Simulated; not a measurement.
We consider chalcopyrite CuGaS2, described by revPBE (PAW).

Settings: plane-wave cutoff 520 eV, 10×10×10 k mesh, Fermi–Dirac smearing 0.01 eV, no spin polarisation, scalar-relativistic PAW data made under PBE.

On both sides of the equilibrium volume: at 19.273 Å³/atom the pressure is 1.47 GPa and the direct gap at Γ 0.698 eV; at 20.060 Å³/atom they are -1.28 GPa and 0.513 eV. The fitted bulk modulus is 68.6 GPa.

Task: Work out the volume deformation potential of this gap and its pressure coefficient, in two ways.

Result: a_V = dE_g/d ln V = (0.513 − 0.698)/ln(20.060/19.273) = -4.62 eV. Since dP = −B d ln V, dE_g/dP = −a_V/B = 67 meV/GPa. Straight from the pressures: (0.698 − 0.513)/(1.47 − (-1.28)) = 67 meV/GPa. At this level and over this range the gap at Γ widens under pressure.

Spin–orbit coupling is not included.

Note: the bulk modulus comes from volumes at which shape and atoms were relaxed.

The program is a code for electronic structure.
